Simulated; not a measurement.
The molecule BH, multiplicity 3 (not the ground state: that is measured with 2S+1 = 1).

Constants: fifth-degree fit in 1/R to seven points, most abundant isotopes. Runs in def2 and cc sets follow the lowest solution found near the PBE0 minimum.

Run with Gaussian orbitals. Each number belongs to the level named beside it.

```json
[
 {"level": "PBE/def2-TZVPP", "r_e (Å)": "1.202", "ω_e (cm⁻¹)": "2561", "α_e (cm⁻¹)": "0.41", "ω_e x_e (cm⁻¹)": "52", "dipole (D)": "0.25"},
 {"level": "PBE0/def2-TZVPP", "r_e (Å)": "1.194", "ω_e (cm⁻¹)": "2633", "α_e (cm⁻¹)": "0.40", "ω_e x_e (cm⁻¹)": "51", "dipole (D)": "0.23"},
 {"level": "wB97X-V/def2-TZVPP", "r_e (Å)": "1.196", "ω_e (cm⁻¹)": "2623", "α_e (cm⁻¹)": "0.39", "ω_e x_e (cm⁻¹)": "50", "dipole (D)": "0.28"},
 {"level": "CCSD/def2-TZVPP", "r_e (Å)": "1.191", "ω_e (cm⁻¹)": "2636", "α_e (cm⁻¹)": "0.41", "ω_e x_e (cm⁻¹)": "54", "dipole (D)": "-"},
 {"level": "CCSD(T)/def2-TZVPP", "r_e (Å)": "1.193", "ω_e (cm⁻¹)": "2621", "α_e (cm⁻¹)": "0.42", "ω_e x_e (cm⁻¹)": "55", "dipole (D)": "-"}
]
```

Correlated levels freeze the cores.
